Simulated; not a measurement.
System: 1T (CdI2-type) HfSe2. Method: r²SCAN+rVV10 (PAW).

Settings: plane-wave cutoff 560 eV, 12×12×6 k mesh (along the axes of the cell as run), Fermi–Dirac smearing 0.01 eV, scalar-relativistic PAW data made under PBE.

Cell (relaxed at this level):

```
CELL_PARAMETERS angstrom
      1.87574    -3.24887     0.00000
      1.87574     3.24887     0.00000
      0.00000     0.00000     6.20734
ATOMIC_POSITIONS crystal
  Hf 0.00000 0.00000 0.00000
  Se 0.33333 0.66667 0.25114
  Se 0.66667 0.33333 0.74886
```

### Question
What does this level give for the bulk modulus, band gap and smallest direct gap on the k points sampled?

### Answer

bulk modulus: 28.3 GPa
band gap: 0.79 eV
smallest direct gap on the k points sampled: 1.77 eV

Note: the bulk modulus comes from volumes at which shape and atoms were relaxed.

Spin–orbit coupling is not included.

Computed values are for the static lattice.

Cost on a shared machine: around 17 core-minutes (rough).
